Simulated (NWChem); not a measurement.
System: acetone (C$_{3}$H$_{6}$O); SMILES CC(C)=O

Program: NWChem. Pople sets run with spherical d functions. The geometry was optimised at PBE0/def2-SVP. Computed dipoles belong to the equilibrium geometry; the measured one is vibrationally averaged.

Measured dipole moment: 2.88 D (NIST CCCBDB, as tabulated in the package chemicals).

Which of these levels lies farthest from the measured value, and how do the others fare: B3LYP/def2-SVPD; B3LYP/aug-cc-pVTZ; B3LYP/6-31G*; B3LYP/def2-TZVP; B3LYP/6-311++G**; B3LYP/3-21G; B3LYP/6-31+G*; B3LYP/STO-3G; B3LYP/def2-SVP?

B3LYP/STO-3G.
```
level              dipole moment (D)  computed − measured
-----------------  -----------------  -------------------
B3LYP/STO-3G                    1.74                -1.14
B3LYP/3-21G                     2.63                -0.25
B3LYP/6-31G*                    2.78                -0.10
B3LYP/6-31+G*                   3.14                +0.26
B3LYP/def2-SVP                  2.79                -0.09
B3LYP/def2-SVPD                 3.11                +0.23
B3LYP/def2-TZVP                 2.98                +0.10
B3LYP/6-311++G**                3.12                +0.24
B3LYP/aug-cc-pVTZ               3.06                +0.18
```
